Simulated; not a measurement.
Chalcopyrite AgInS₂: smallest direct gap on the k points sampled by level of theory

No measured value is used here.

PBEsol and r²SCAN are each at their own relaxed cell (PBEsol 23.85, r²SCAN 24.64 Å³/atom); the three hybrids are at the PBEsol cell.

Q: Put these levels in order of the smallest direct gap on the k points sampled that they give for chalcopyrite AgInS₂, smallest first: HSE06, PBE0, PBEsol, dielectric-dependent PBEsol hybrid, r²SCAN.

A: PBEsol (0.26 eV), r²SCAN (0.82 eV), dielectric-dependent PBEsol hybrid (0.93 eV), HSE06 (1.39 eV), PBE0 (2.02 eV)

Computed values are for a static lattice. Spin–orbit coupling is included only where a level's name says +SOC; with heavier elements it mostly lowers gaps and can invert bands.  Cutoffs and k meshes differ between the levels. The program's density-functional and Hartree–Fock values are scalar-relativistic unless marked +SOC, with PAW data made under PBE.
